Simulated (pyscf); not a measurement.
## Routes from HS–GeH₃ + H₂

The steps listed break two or three bonds and form two. Each was searched with GFN2-xTB (tblite) first. Structures and frequencies: ωB97X-D3(BJ)/def2-SVP in PySCF. Energies: ωB97M-D3(BJ)/def2-TZVP, kcal/mol, from the separated reactants, singlet surface; ΔG‡ with ideal gas, 1 atm, RRHO with modes under 100 cm⁻¹ raised to 100, one conformer, R ln 2 for chiral ones without a mode under 150 cm⁻¹.

```tsv
products	type	ΔE‡	ΔE	ΔG‡ 298 K	ΔG‡ 900 K	ν‡ (cm⁻¹)
H₂S + GeH₄	four-centre exchange	59.5	+4.4	67.0	84.0	1605i
HS–GeH: [singlet] + H₂ + H₂	multi-bond step	64.5	+24.2	71.5	88.8	1896i
HS–GeH₃ + H₂	four-centre exchange	70.2	0.0	78.1	96.3	2766i
```

Plain bond fissions and candidates not yet searched are not listed, and one of them may be faster. Each barrier is that of the saddle found; lower ones may exist. Elements up to Kr have no core potential and no relativistic terms here.
